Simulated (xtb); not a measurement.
xtb input (GFN2-xTB):

```bash
xtb mol.xyz --gfn 2 --ohess tight --chrg 1 --uhf 1
```
mol.xyz:
```
5

Si     0.02705686     0.00436707    -0.03040428
H      0.85420742     0.86946107     0.88611316
H     -0.88175147    -0.81883591     0.89297188
H     -0.88499610     0.83446444    -0.88050914
H      0.84000386    -0.84039041    -0.87379102
```

With GFN2-xTB this near-tetrahedral start relaxes to a square-planar SiH₄⁺ (D4h, rotational symmetry number 8), not the cation's known ground-state structure, an SiH₂⁺·H₂ complex. The values below are for the square-planar structure.

End of the output:

```

    mode    ω/cm⁻¹     T·S(HO)/kcal·mol⁻¹    T·S(FR)/kcal·mol⁻¹   T·S(vib)
   ------------------------------------------------------------------------
       1    218.35    -0.58818 ( 99.73%)    -0.61618 (  0.27%)    -0.58826
   ------------------------------------------------------------------------

   temp. (K)  partition function   enthalpy   heat capacity  entropy
                                   cal/mol     cal/K/mol   cal/K/mol   J/K/mol
 298.15  VIB   1.72                  566.803      4.639      2.979
         ROT   134.                  888.752      2.981     12.710
         INT   230.                 1455.555      7.620     15.689
         TR   0.176E+27             1481.254      4.968     36.316
         TOT                        2936.8090    12.5882    52.0050   217.5889

       T/K    H(0)-H(T)+PV         H(T)/Eh          T*S/Eh         G(T)/Eh
   ------------------------------------------------------------------------
    298.15    0.468010E-02    0.295866E-01    0.247093E-01    0.487734E-02
   ------------------------------------------------------------------------

         :::::::::::::::::::::::::::::::::::::::::::::::::::::
         ::                  THERMODYNAMIC                  ::
         :::::::::::::::::::::::::::::::::::::::::::::::::::::
         :: total free energy          -3.230158008208 Eh   ::
         ::.................................................::
         :: total energy               -3.235035347808 Eh   ::
         :: zero point energy           0.024906489709 Eh   ::
         :: G(RRHO) w/o ZPVE           -0.020029150109 Eh   ::
         :: G(RRHO) contrib.            0.004877339601 Eh   ::
         :::::::::::::::::::::::::::::::::::::::::::::::::::::

optimized geometry written to: xtbopt.xyz

           -------------------------------------------------
          | TOTAL ENERGY               -3.235035347808 Eh   |
          | TOTAL ENTHALPY             -3.205448755045 Eh   |
          | TOTAL FREE ENERGY          -3.230158008208 Eh   |
          | GRADIENT NORM               0.000098776408 Eh/α |
          | HOMO-LUMO GAP               2.815424658940 eV   |
           -------------------------------------------------

------------------------------------------------------------------------
------------------------------------------------------------------------
 total:
 SCF:
 ANC optimizer:
 analytical hessian:
```
